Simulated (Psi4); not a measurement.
# BN (boron nitride) at UBHLYP/cc-pVTZ, part 2 of 2

Psi4 1.11. Earlier steps stand in the parts before.

### 3 The distorted shape: a single-point energy at UBHLYP/cc-pVTZ

The input, calc.py:

```python
import psi4

psi4.set_memory(2200000000)
psi4.set_num_threads(1)
psi4.set_output_file('psi4.out', False)

molecule = psi4.geometry("""
0 3
B      0.000000     0.000000    -1.602050
N      0.000000     0.000000     1.291950
symmetry c1
""")

psi4.set_options({
    'basis': 'cc-pVTZ',
    'reference': 'uks',
    'puream': True,
    'e_convergence': 1e-09,
    'd_convergence': 1e-08,
    'scf_type': 'pk',
    'dft_radial_points': 99,
    'dft_spherical_points': 590,
    'maxiter': 100,
})

E, wfn = psi4.energy('bhhlyp', molecule=molecule, return_wfn=True)
psi4.oeprop(wfn, 'QUADRUPOLE', 'DIPOLE', 'MAYER_INDICES', title='BHHLYP')
print(f'total energy {E:.8f} hartree = {E * 27.211386:.5f} eV')
```

The run is started by

```
$ python calc.py
```

psi4.out:

```text
Psi4 1.11 release

   => Loading Basis Set <=

    Name: CC-PVTZ
    Role: ORBITAL
    Keyword: BASIS

         ---------------------------------------------------------
                                   SCF
                              UKS Reference
                        1 Threads,   2098 MiB Core
         ---------------------------------------------------------

  ==> Geometry <==

    Molecular point group: c1
    Full point group: C_inf_v

    Geometry (in Angstrom), charge = 0, multiplicity = 3:

       Center              X                  Y                   Z               Mass
    ------------   -----------------  -----------------  -----------------  -----------------
         B            0.000000000000     0.000000000000    -1.620193568088    11.009305360000
         N            0.000000000000     0.000000000000     1.273806431912    14.003074004430

  Running in c1 symmetry.

  Rotational constants: A = ************  B =      0.32657  C =      0.32657 [cm^-1]
  Rotational constants: A = ************  B =   9790.20647  C =   9790.20647 [MHz]
  Nuclear repulsion =    6.399862603127159

  Charge       = 0
  Multiplicity = 3
  Electrons    = 12
  Nalpha       = 7
  Nbeta        = 5

  ==> Algorithm <==

  SCF Algorithm Type is PK.
  DIIS enabled.
  MOM disabled.
  Fractional occupation disabled.
  Guess Type is SAD.
  Energy threshold   = 1.00e-09
  Density threshold  = 1.00e-08
  Integral threshold = 1.00e-12

  ==> Primary Basis <==

  Basis Set: CC-PVTZ
    Blend: CC-PVTZ
    Number of shells: 20
    Number of basis functions: 60
    Number of Cartesian functions: 70
    Spherical Harmonics?: true
    Max angular momentum: 3

  ==> DFT Potential <==

   => LibXC <=

    Version 7.1.2

   => Composite Functional: BHANDHLYP <=

    BHandHLYP Hyb-GGA Exchange-Correlation Functional

    Defined through Gaussian implementation.

    Deriv               =              1
    GGA                 =           TRUE
    Meta                =          FALSE

    Exchange Hybrid     =           TRUE
    MP2 Hybrid          =          FALSE

   => Exchange Functionals <=

    0.5000         Becke 88

   => Exact (HF) Exchange <=

    0.5000               HF

   => Correlation Functionals <=

    1.0000   Lee, Yang & Parr

   => LibXC Density Thresholds  <==

    XC_HYB_GGA_XC_BHANDHLYP:  1.00E-15

   => Molecular Quadrature <=

    Radial Scheme          =       TREUTLER
    Pruning Scheme         =           NONE
    Nuclear Scheme         =       TREUTLER

    Blocking Scheme        =         OCTREE
    BS radius alpha        =              1
    Pruning alpha          =              1
    Radial Points          =             99
    Spherical Points       =            590
    Total Points           =         112981
    Total Blocks           =            908
    Max Points             =            256
    Max Functions          =             60
    Weights Tolerance      =       1.00E-15

  ==> Integral Setup <==

  Using in-core PK algorithm.
   Calculation information:
      Number of atoms:                   2
      Number of AO shells:              20
      Number of primitives:             52
      Number of atomic orbitals:        70
      Number of basis functions:        60

      Integral cutoff                 1.00e-12
      Number of threads:                 1

  Performing in-core PK
  Using 3350730 doubles for integral storage.
  We computed 22155 shell quartets total.
  Whereas there are 22155 unique shell quartets.

  ==> DiskJK: Disk-Based J/K Matrices <==

    J tasked:                  Yes
    K tasked:                  Yes
    wK tasked:                  No
    Memory [MiB]:             1400
    Schwarz Cutoff:          1E-12

  Cached 100.0% of DFT collocation blocks in 0.169 [GiB].

  Minimum eigenvalue in the overlap matrix is 2.7969054350E-02.
  Reciprocal condition number of the overlap matrix is 1.0332565551E-02.
    Using symmetric orthogonalization.

  ==> Pre-Iterations <==

  SCF Guess: Superposition of Atomic Densities via on-the-fly atomic UHF (no occupation information).

   -------------------------
    Irrep   Nso     Nmo
   -------------------------
     A         60      60
   -------------------------
    Total      60      60
   -------------------------

  ==> Iterations <==

                        Total Energy        Delta E     RMS |[F,P]|

   @UKS iter SAD:   -78.07805097260155   -7.80781e+01   0.00000e+00
   @UKS iter   1:   -78.89695242236284   -8.18901e-01   9.11011e-03 DIIS/ADIIS
   @UKS iter   2:   -74.87371299061030    4.02324e+00   2.84937e-02 DIIS/ADIIS
   @UKS iter   3:   -79.14776030221154   -4.27405e+00   2.24211e-03 DIIS/ADIIS
   @UKS iter   4:   -79.15909397041855   -1.13337e-02   2.32605e-03 DIIS/ADIIS
   @UKS iter   5:   -79.18170669304880   -2.26127e-02   2.02227e-03 DIIS/ADIIS
   @UKS iter   6:   -79.21272363180138   -3.10169e-02   2.11214e-03 DIIS/ADIIS
   @UKS iter   7:   -79.22320972890435   -1.04861e-02   1.88178e-03 DIIS/ADIIS
   @UKS iter   8:   -79.24041607116605   -1.72063e-02   7.74111e-04 DIIS/ADIIS
   @UKS iter   9:   -79.24263843943430   -2.22237e-03   4.08249e-04 DIIS/ADIIS
   @UKS iter  10:   -79.24333229380007   -6.93854e-04   6.39141e-05 DIIS
   @UKS iter  11:   -79.24335025850939   -1.79647e-05   4.27631e-06 DIIS
   @UKS iter  12:   -79.24335042414745   -1.65638e-07   2.87285e-06 DIIS
   @UKS iter  13:   -79.24335052042174   -9.62743e-08   1.87327e-06 DIIS
   @UKS iter  14:   -79.24335060815437   -8.77326e-08   9.20474e-07 DIIS
   @UKS iter  15:   -79.24335061704173   -8.88735e-09   1.20688e-07 DIIS
   @UKS iter  16:   -79.24335061715895   -1.17225e-10   2.68769e-08 DIIS
   @UKS iter  17:   -79.24335061716340   -4.44800e-12   6.66330e-09 DIIS
  Energy and wave function converged.

  ==> Post-Iterations <==

   Electrons on quadrature grid:
      Nalpha   =    6.9999999348 ; deviation = -6.519e-08
      Nbeta    =    5.0000000109 ; deviation = 1.093e-08
      Ntotal   =   11.9999999457 ; deviation = -5.426e-08

   @Spin Contamination Metric:   9.939414796E-01
   @S^2 Expected:                2.000000000E+00
   @S^2 Observed:                2.993941480E+00
   @S   Expected:                1.000000000E+00
   @S   Observed:                1.000000000E+00

    Orbital Energies [Eh]
    ---------------------

    Alpha Occupied:

       1A    -14.920254     2A     -7.177150     3A     -0.950185
       4A     -0.454344     5A     -0.443631     6A     -0.442636
       7A     -0.387979

    Alpha Virtual:

       8A     -0.036463     9A     -0.023334    10A     -0.002780
      11A      0.245945    12A      0.246918    13A      0.270987
      14A      0.303327    15A      0.419341    16A      0.432531
      17A      0.461224    18A      0.477653    19A      0.484141
      20A      0.508232    21A      0.541227    22A      0.550685
      23A      0.814914    24A      1.054588    25A      1.054588
      26A      1.070237    27A      1.072748    28A      1.100402
      29A      1.321131    30A      1.354146    31A      1.400952
      32A      1.779387    33A      1.788997    34A      1.796470
      35A      1.800692    36A      1.810412    37A      1.819102
      38A      1.829866    39A      1.892356    40A      1.904389
      41A      1.905115    42A      1.925781    43A      2.049681
      44A      2.690006    45A      2.909365    46A      2.910272
      47A      2.968856    48A      3.936563    49A      3.936581
      50A      3.937373    51A      3.937383    52A      3.938849
      53A      3.939660    54A      3.948440    55A      4.473607
      56A      4.473610    57A      4.489490    58A      4.490291
      59A      4.548737    60A      5.728714

    Beta Occupied:

       1A    -14.854464     2A     -7.187161     3A     -0.689524
       4A     -0.453320     5A     -0.238022

    Beta Virtual:

       6A     -0.074135     7A     -0.055276     8A     -0.034990
       9A     -0.023085    10A      0.013155    11A      0.221185
      12A      0.246345    13A      0.246855    14A      0.294032
      15A      0.436078    16A      0.444143    17A      0.447321
      18A      0.449711    19A      0.483526    20A      0.593428
      21A      0.610218    22A      0.610550    23A      0.875735
      24A      1.151775    25A      1.151779    26A      1.158555
      27A      1.164463    28A      1.164806    29A      1.298429
      30A      1.319966    31A      1.418475    32A      1.771772
      33A      1.773835    34A      1.775159    35A      1.775385
      36A      1.781473    37A      1.782975    38A      1.813414
      39A      1.857624    40A      1.863556    41A      1.881850
      42A      1.896030    43A      2.051421    44A      2.676634
      45A      3.024602    46A      3.025183    47A      3.081362
      48A      4.036907    49A      4.036913    50A      4.037996
      51A      4.038000    52A      4.039067    53A      4.039478
      54A      4.048296    55A      4.625935    56A      4.625938
      57A      4.640739    58A      4.641078    59A      4.695762
      60A      5.812411

    Final Occupation by Irrep:
              A
    DOCC [     5 ]
    SOCC [     2 ]
    NA   [     7 ]
    NB   [     5 ]

  @UKS Final Energy:   -79.24335061716340

   => Energetics <=

    Nuclear Repulsion Energy =              6.3998626031271595
    One-Electron Energy =                -119.1270739794895803
    Two-Electron Energy =                  38.9791085302703806
    DFT Exchange-Correlation Energy =      -5.4952477710713747
    Empirical Dispersion Energy =           0.0000000000000000
    VV10 Nonlocal Energy =                  0.0000000000000000
    Total Energy =                        -79.2433506171634150

  UHF NO Occupations:
  HONO-2 :    5  A 1.1320364
  HONO-1 :    6  A 1.0000000
  HONO-0 :    7  A 1.0000000
  LUNO+0 :    8  A 0.8679636
  LUNO+1 :    9  A 0.0038243
  LUNO+2 :   10  A 0.0018695
  LUNO+3 :   11  A 0.0000018

Computation Completed

Properties will be evaluated at   0.000000,   0.000000,   0.000000 [a0]

Properties computed using the SCF density matrix

 Multipole Moments:

 ------------------------------------------------------------------------------------
     Multipole            Electronic (a.u.)      Nuclear  (a.u.)        Total (a.u.)
 ------------------------------------------------------------------------------------

 L = 1.  Multiply by 2.5417464519 to convert [e a0] to [Debye]
 Dipole X            :         -0.0000000            0.0000000           -0.0000000
 Dipole Y            :          0.0000000            0.0000000            0.0000000
 Dipole Z            :         -1.5041416            1.5414065            0.0372649
 Magnitude           :                                                    0.0372649

 ------------------------------------------------------------------------------------

	total time  =         14 seconds =       0.23 minutes

Properties will be evaluated at   0.000000,   0.000000,   0.000000 [a0]

Properties computed using the BHHLYP density matrix

 Multipole Moments:

 ------------------------------------------------------------------------------------
     Multipole            Electronic (a.u.)      Nuclear  (a.u.)        Total (a.u.)
 ------------------------------------------------------------------------------------

 L = 1.  Multiply by 2.5417464519 to convert [e a0] to [Debye]
 Dipole X            :         -0.0000000            0.0000000           -0.0000000
 Dipole Y            :          0.0000000            0.0000000            0.0000000
 Dipole Z            :         -1.5041416            1.5414065            0.0372649
 Magnitude           :                                                    0.0372649

 L = 2.  Multiply by 1.3450342976 to convert [e a0^2] to [Debye ang]
 Quadrupole XX       :        -10.8353466            0.0000000          -10.8353466
 Quadrupole XY       :          0.1240255            0.0000000            0.1240255
 Quadrupole XZ       :          0.0000000            0.0000000            0.0000000
 Quadrupole YY       :         -8.4426519            0.0000000           -8.4426519
 Quadrupole YZ       :         -0.0000000            0.0000000           -0.0000000
 Quadrupole ZZ       :        -95.9003868           87.4311508           -8.4692360
 Traceless XX        :         27.5574485          -29.1437169           -1.5862684
 Traceless YY        :         29.9501432          -29.1437169            0.8064262
 Traceless ZZ        :        -57.5075917           58.2874338            0.7798422

 ------------------------------------------------------------------------------------

  Mayer Bond Indices:

  Total Bond Index:
  Irrep: 1 Size: 2 x 2

                 1                   2

    1     0.00000000000000     0.06838617945592
    2     0.06838617945592     0.00000000000000

  Alpha Contribution:
  Irrep: 1 Size: 2 x 2

                 1                   2

    1     0.00000000000000     0.02694447307046
    2     0.02694447307046     0.00000000000000

  Beta Contribution:
  Irrep: 1 Size: 2 x 2

                 1                   2

    1     0.00000000000000     0.04144170638547
    2     0.04144170638547     0.00000000000000

  Atomic Valences:

 #  #
 Irrep: 1
      1:    0.068386179455923
      2:    0.068386179455923
```

The script printed:

```text
total energy -79.24335062 hartree = -2156.32140 eV
```

Run time: 19 s. Hardware: 1 thread of Intel Xeon at 2.50GHz (Skylake/Cascade Lake), shared host; peak memory 0.43 GiB.

### 4 What came out

The summary covers parts 1 to 2.

Level: UBHLYP/cc-pVTZ.

```
                                                         quantity         value
                                        first shape: total energy  -79.39798 Eh
                                       first shape: dipole moment        2.34 D
                  first shape: HOMO energy (highest over α and β)      -9.80 eV
                   first shape: LUMO energy (lowest over α and β)      -3.65 eV
                                                first shape: ⟨S²⟩         2.004
                            first shape: largest force on an atom    0.787 eV/Å
                                    distorted shape: total energy  -79.24335 Eh
                                   distorted shape: dipole moment        0.09 D
              distorted shape: HOMO energy (highest over α and β)      -6.48 eV
               distorted shape: LUMO energy (lowest over α and β)      -2.02 eV
                                            distorted shape: ⟨S²⟩         2.994
energy change with the B1–N2 bond stretched from 1.315 to 2.894 Å      4.208 eV
```

In words: With the B1–N2 bond stretched from 1.315 to 2.894 Å the energy rises by 4.21 eV (97 kcal/mol). The first shape isn't relaxed at this level, so the change isn't measured from a minimum. The largest force (first shape) is 0.79 eV/Å: the shape isn't a stationary point for this species at this level. ⟨S²⟩ (distorted shape) is 2.99 where a pure triplet has 2.00: the reference is spin-contaminated.
